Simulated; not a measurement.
The same path of BFH₄O (7 atoms, charge 0, multiplicity 1) was run twice with different band settings. Lost on the way: B1–F2, O5–H7. Made: F2–H7.

Method: RKS B3LYP-D4/6-31G*.

Relaxed end points:

```xyz
7
Properties=species:S:1:pos:R:3
B -0.007 0.027 0.053
F -0.380 0.484 1.293
H 1.148 0.188 -0.243
H -0.858 0.051 -0.798
O 0.029 -1.751 0.355
H -0.873 -1.989 0.637
H 0.584 -1.863 1.148
```

```xyz
7
Properties=species:S:1:pos:R:3
B 0.030 -0.414 -0.498
F 0.088 -0.088 2.358
H 1.080 0.147 -0.517
H -0.955 -0.002 -1.042
O 0.000 -1.613 0.162
H -0.877 -2.027 0.135
H 0.275 -0.857 1.846
```

Common settings: spring 5.0 eV/Å²; optimiser quadratic models (default); start path through a guess of the saddle point; force threshold 0.03 eV/Å; iteration limit 60; end points relaxed.

| run | movable images | climbing image |
| --- | --- | --- |
| 1 | 5 | yes |
| 2 | 6 | no |

**Question.** What does each run give, and how far can it be trusted?

**Answer.** Run 1: converged after 11 iterations, highest image 0.865 eV above the first end. A vibrational analysis at the climbing image gives one clearly imaginary mode, 830i cm⁻¹: a first-order saddle point.
Run 2: converged after 10 iterations, highest image 0.865 eV above the first end. No image climbed, so the highest image needn't sit at the top of the path.
The orbitals stay closed-shell, which can raise the energy where a bond breaks towards radicals; this wasn't checked here.

Wall time of the runs: B3LYP-D4/6-31G* relaxation (2 runs, 7 atoms), 17 to 22 s each; B3LYP-D4/6-31G* vibrational analysis, 38 s; B3LYP-D4/6-31G* path search (2 runs, 7 atoms), 71 to 78 s each. They ran on one thread of Arm Neoverse V1. Launch command: `dft run input.yaml --threads 1 --pin off --max-ram 2048MiB --backend cpu --events-out ev --progress --plain --runs-dir out`. This isn't a like-for-like benchmark. The hosts were shared, and the program was a development build.
